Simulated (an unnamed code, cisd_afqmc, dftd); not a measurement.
Reaction: HOCl (SMILES OCl) → HOCl+ (parent SMILES OCl, doublet) + e-
Each species at its own B3LYP-D3(BJ)/def2-TZVP minimum (unnamed code).

Wanted: adiabatic ionisation energy (0 K, harmonic B3LYP-D3(BJ) zero-point energies), in eV. Radicals and triplets start from unrestricted determinants; spin-orbit coupling is neglected. Cores are frozen in correlated methods. Rows without X2C or -DK are non-relativistic. AFQMC is phaseless with a CISD trial state; ± is one standard error, without the phaseless bias. Outlying blocks are dropped, and bars are widened where a walk drifts. Over all cases where full CI ran beside it in this data, AFQMC minus full CI had a median of +0.1 mEh and passed +0.4 mEh in a tenth of the cases. CBS(X,Y): correlation extrapolated as X^-3, Hartree-Fock from the larger set (Q,5: extrapolated as (X+1)exp(-9√X)). A bracket is a step between two methods taken in the basis named. The functionals are non-relativistic, so their misses hold any scalar relativity. Double hybrids freeze cores in their MP2 part. '+ core + X2C': CCSD(T) terms for core correlation (cc-pwCVTZ, 1s frozen past Ne) and scalar relativity (cc-pVTZ-DK).

Measured: 11.12 eV (CCCBDB table in ASE).

```
level                                                                                               program  adiabatic ionisation energy (eV)  error against that value
--------------------------------------------------------------------------------------  -------------------  --------------------------------  ------------------------
PBE-D4/def2-TZVPD                                                                           unnamed + dftd4                             10.76                     -0.36
PBE/def2-TZVPD                                                                                      unnamed                             10.75                     -0.37
r2SCAN/def2-TZVPD                                                                                   unnamed                             10.83                     -0.29
PBE0-D3(BJ)/def2-TZVPD                                                                      unnamed + dftd3                             10.89                     -0.23
PBE0/def2-TZVPD                                                                                     unnamed                             10.89                     -0.23
CAM-B3LYP/def2-TZVPD                                                                                unnamed                             11.02                     -0.10
B2PLYP-D3(BJ)/def2-TZVPD                                                                    unnamed + dftd3                             10.91                     -0.21
B2GP-PLYP-D4/def2-TZVPD                                                                     unnamed + dftd4                             10.95                     -0.17
MP2/cc-pV(D+d)Z                                                                                     unnamed                             10.67                     -0.45
MP2/cc-pV(T+d)Z                                                                                     unnamed                             10.89                     -0.23
CCSD/cc-pV(T+d)Z                                                                                    unnamed                             10.92                     -0.20
AFQMC/CISD/cc-pV(D+d)Z                                                                           cisd_afqmc                      10.65 ± 0.02                     -0.47
CCSD(T)/CBS(cc-pV(Q+d)Z,cc-pV(5+d)Z) + [AFQMC/CISD - CCSD(T)]/cc-pV(T+d)Z + core + X2C  unnamed + cisd_afqmc                      11.16 ± 0.02                      0.04
CCSD(T)/CBS(cc-pV(Q+d)Z,cc-pV(5+d)Z) + [CCSDT(Q) - CCSD(T)]/cc-pV(T+d)Z + core + X2C                unnamed                             11.12                      0.00
```
